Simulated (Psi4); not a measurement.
# B3LYP/def2-SVP (sweep point 2) run of CH3AlO (SMILES [CH3][Al]=[O])

Aim: the vertical singlet–triplet gap of CH3AlO at B3LYP/def2-SVP (sweep point 2), from 2 runs. Input form: a Python script.

The results are computed with Psi4 1.11.

## (1) Starting point

CH3AlO: 6 atoms, total charge 0, spin state singlet. SMILES: `[CH3][Al]=[O]`. The shape is that of a PBE0-D4/def2-TZVP optimisation.

Bond lengths: C1–Al2 1.935 Å, Al2–O3 1.596 Å, C1–H4 1.092 Å, C1–H5 1.092 Å, C1–H6 1.092 Å. Angles: C1–Al2–O3 180.0°, Al2–C1–H4 110.5°, Al2–C1–H5 110.5°, Al2–C1–H6 110.5°, H4–C1–H5 108.4°, H4–C1–H6 108.4°, H5–C1–H6 108.4°.

## (2) A single-point energy at B3LYP/def2-SVP (sweep point 2)

Contents of ch3alo.py:

```python
import psi4

psi4.set_memory('1600 MB')
psi4.set_num_threads(1)
psi4.core.set_output_file('output.dat', False)

molecule = psi4.geometry("""
0 1
C     -0.412500     0.498200    -0.315400
Al     0.696700    -0.841400     0.532500
O      1.611700    -1.946300     1.232100
H      0.065200     1.479100    -0.263900
H     -1.383600     0.560900     0.180800
H     -0.577400     0.249400    -1.366100
symmetry c1
""")

options = {'basis': 'def2-SVP', 'reference': 'rks', 'puream': True, 'scf_type': 'pk', 'dft_radial_points': 99, 'dft_spherical_points': 590}
psi4.set_options(options)

e_tot, wfn = psi4.energy("b3lyp", return_wfn=True)
print('E =', round(e_tot, 9))
```

Started as:

```console
$ python ch3alo.py
```

output.dat:

```text
[...]
  Running in c1 symmetry.
[...]
  Nuclear repulsion =   83.909553177892164
[...]
  Multiplicity = 1
[...]
  Nalpha       = 15
  Nbeta        = 15
[...]
    Number of basis functions: 61
[...]
   @RKS iter   1:  -356.79961934818692   -1.71700e-01   1.85195e-02 ADIIS/DIIS
[...]
   @RKS iter  10:  -357.41230077342709   -9.94470e-09   2.65415e-07 DIIS
[...]
    Orbital Energies [Eh]
    ---------------------
    Doubly Occupied:
       1A    -56.020519     2A    -19.057333     3A    -10.209272
       4A     -4.133128     5A     -2.690493     6A     -2.690493
       7A     -2.682621     8A     -0.827586     9A     -0.715506
      10A     -0.438031    11A     -0.438009    12A     -0.379418
      13A     -0.283589    14A     -0.253516    15A     -0.253516
[...]
  @RKS Final Energy:  -357.41230077342709
   => Energetics <=
    Nuclear Repulsion Energy =             83.9095531778921639
    One-Electron Energy =                -660.9614630857624888
    Two-Electron Energy =                 246.9378286790363006
    DFT Exchange-Correlation Energy =     -27.2982195445929889
    Empirical Dispersion Energy =           0.0000000000000000
    VV10 Nonlocal Energy =                  0.0000000000000000
    Total Energy =                       -357.4123007734270345
[...]
 Multipole Moments:
 ------------------------------------------------------------------------------------
     Multipole            Electronic (a.u.)      Nuclear  (a.u.)        Total (a.u.)
 ------------------------------------------------------------------------------------
 L = 1.  Multiply by 2.5417464519 to convert [e a0] to [Debye]
 Dipole X            :          2.4845135           -3.6445458           -1.1600322
 Dipole Y            :         -3.0005418            4.4012802            1.4007384
 Dipole Z            :          1.8989225           -2.7858595           -0.8869370
 Magnitude           :                                                    2.0234624
[...]
```

On the terminal:

```text
E = -357.412300773
```

It took 9.6 s on 1 thread of Intel Xeon Platinum 8259CL at 2.50GHz (Skylake/Cascade Lake), shared host; peak memory 0.73 GiB.

## (3) The triplet

Contents of job.py:

```python
import psi4

psi4.set_memory('1600 MB')
psi4.set_num_threads(1)
psi4.set_output_file('ch3alo.out', False)

mol = psi4.geometry("""
0 3
C     -0.412500     0.498200    -0.315400
Al     0.696700    -0.841400     0.532500
O      1.611700    -1.946300     1.232100
H      0.065200     1.479100    -0.263900
H     -1.383600     0.560900     0.180800
H     -0.577400     0.249400    -1.366100
symmetry c1
""")

options = {'reference': 'uks', 'puream': True, 'scf_type': 'pk', 'dft_radial_points': 99, 'dft_spherical_points': 590, 'maxiter': 150}
psi4.set_options(options)

result = psi4.energy('b3lyp/def2-SVP')
print('E =', round(result, 9))
for k, v in sorted(psi4.core.scalar_variables().items()):
    print(f'{k:45s} {v:18.10f}')
```

Started as:

```console
$ python job.py
```

ch3alo.out:

```text
[...]
  Running in c1 symmetry.
[...]
  Nuclear repulsion =   83.909553177892164
[...]
  Multiplicity = 3
[...]
  Nalpha       = 16
  Nbeta        = 14
[...]
    Number of basis functions: 61
[...]
   @UKS iter   1:  -356.91288823328375   -2.84969e-01   1.37053e-02 ADIIS/DIIS
[...]
   @UKS iter  10:  -357.27674125265492   -6.58468e-09   2.45692e-07 DIIS
[...]
   @S^2 Observed:                2.002738292E+00
[...]
    Orbital Energies [Eh]
    ---------------------
    Alpha Occupied:
       1A    -56.048422     2A    -19.187260     3A    -10.166344
       4A     -4.154621     5A     -2.712161     6A     -2.710260
       7A     -2.705893     8A     -0.980573     9A     -0.687392
      10A     -0.436479    11A     -0.426372    12A     -0.407757
      13A     -0.407361    14A     -0.369724    15A     -0.344049
      16A     -0.131552
    Alpha Virtual:
      17A     -0.052691    18A     -0.041371    19A      0.072650
      20A      0.122479    21A      0.122983    22A      0.136480
      23A      0.194785    24A      0.301518    25A      0.307089
[...]
  @UKS Final Energy:  -357.27674125265492
   => Energetics <=
    Nuclear Repulsion Energy =             83.9095531778921639
    One-Electron Energy =                -659.8865460462695864
    Two-Electron Energy =                 245.9746302873338948
    DFT Exchange-Correlation Energy =     -27.2743786716113235
    Empirical Dispersion Energy =           0.0000000000000000
    VV10 Nonlocal Energy =                  0.0000000000000000
    Total Energy =                       -357.2767412526549151
[...]
 Multipole Moments:
 ------------------------------------------------------------------------------------
     Multipole            Electronic (a.u.)      Nuclear  (a.u.)        Total (a.u.)
 ------------------------------------------------------------------------------------
 L = 1.  Multiply by 2.5417464519 to convert [e a0] to [Debye]
 Dipole X            :          3.3090740           -3.6445458           -0.3354717
 Dipole Y            :         -3.9976900            4.4012802            0.4035902
 Dipole Z            :          2.5316931           -2.7858595           -0.2541664
 Magnitude           :                                                    0.5831183
[...]
```

Standard output:

```text
E = -357.276741253
CURRENT ENERGY                                   -357.2767412527
CURRENT REFERENCE ENERGY                         -357.2767412527
DD SOLVATION ENERGY                                 0.0000000000
DFT FUNCTIONAL TOTAL ENERGY                      -357.2767412527
DFT TOTAL ENERGY                                 -357.2767412527
DFT VV10 ENERGY                                     0.0000000000
DFT XC ENERGY                                     -27.2743786716
GRID ELECTRONS ALPHA                               15.9999999464
GRID ELECTRONS BETA                                13.9999999837
GRID ELECTRONS TOTAL                               29.9999999301
NUCLEAR REPULSION ENERGY                           83.9095531779
ONE-ELECTRON ENERGY                              -659.8865460463
PCM POLARIZATION ENERGY                             0.0000000000
PE ENERGY                                           0.0000000000
SCF ITERATION ENERGY                             -357.2767412527
SCF ITERATIONS                                     10.0000000000
SCF TOTAL ENERGY                                 -357.2767412527
TWO-ELECTRON ENERGY                               245.9746302873
XC GRID RADIAL POINTS                              99.0000000000
XC GRID SPHERICAL POINTS                          590.0000000000
XC GRID TOTAL POINTS                           334795.0000000000
```

Run time: 16 s. Hardware: 1 thread of Intel Xeon Platinum 8259CL at 2.50GHz (Skylake/Cascade Lake), shared host; peak memory 0.73 GiB.

## (4) What came out

At B3LYP/def2-SVP (sweep point 2):

| quantity | value |
| --- | --- |
| singlet: total energy | -357.41230 Eh |
| singlet: dipole moment | 5.14 D |
| singlet: HOMO energy | -6.90 eV |
| singlet: LUMO energy | -1.61 eV |
| singlet: HOMO–LUMO gap | 5.29 eV |
| triplet: total energy | -357.27674 Eh |
| triplet: dipole moment | 1.48 D |
| triplet: HOMO energy (highest over α and β) | -3.58 eV |
| triplet: ⟨S²⟩ | 2.003 |
| vertical energy of the triplet above the singlet | 3.689 eV |

**Reading.** At this shape the triplet lies 3.69 eV (85 kcal/mol) above the singlet.
